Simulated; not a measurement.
Input file:

```yaml
crystal:
  periodic: [false, false, false]
  atoms:
    - {symbol: Cl, position_ang: [0.000000, -0.326601, 1.792479]}
    - {symbol: Al, position_ang: [0.000000, 0.853589, 0.030871]}
    - {symbol: P, position_ang: [0.000000, -0.395551, -1.988246]}
    - {symbol: H, position_ang: [0.000000, 0.793281, -2.776193]}
basis:
  gaussian: {orbitals: cc-pVDZ}
magnetization: {spin_polarized: true, initial_magnetization: 0}
hamiltonian: {xc: {name: r2SCANh}}
```

```sh
$ dft run in.yaml --threads 1 --pin off --events-out ev --progress --plain --max-ram 2816MiB --backend cpu
```

Output:

```
614 factors; integrals over basis functions are off by at most 6.5e-4 eV
mean field evaluation 1: about -28419.0519 eV, gradient 1.8e1 eV
mean field evaluation 2: about -28388.8239 eV, gradient 5.3e1 eV
mean field evaluation 4: about -28422.0539 eV, gradient 5.1e0 eV
mean field evaluation 8: about -28422.3033 eV, gradient 1.6e-1 eV
mean field evaluation 16: about -28422.3036 eV, gradient 4.9e-5 eV
mean field evaluation 32: about -28422.5382 eV, gradient 2.3e-1 eV
mean field evaluation 64: about -28422.3000 eV, gradient 6.6e-2 eV
mean field evaluation 96: about -28422.3036 eV, gradient 3.3e-3 eV
mean field -28422.54223407 eV, -1044.5091616109 hartree, gradient 7.1e-6 eV, S^2 1.012151; 6 other end points of the search recorded, 0 dependent functions left out
reference -28422.54224485 eV, -1044.5091620073 hartree; 23, 23 occupied and 36, 36 virtual orbitals, 614 factors
Total energy: -28422.54224485 eV, -1044.5091620073 hartree
```

Ran on 1 thread of AMD EPYC 7R13, shared host: 27 s wall, 0.26 GiB peak host memory.
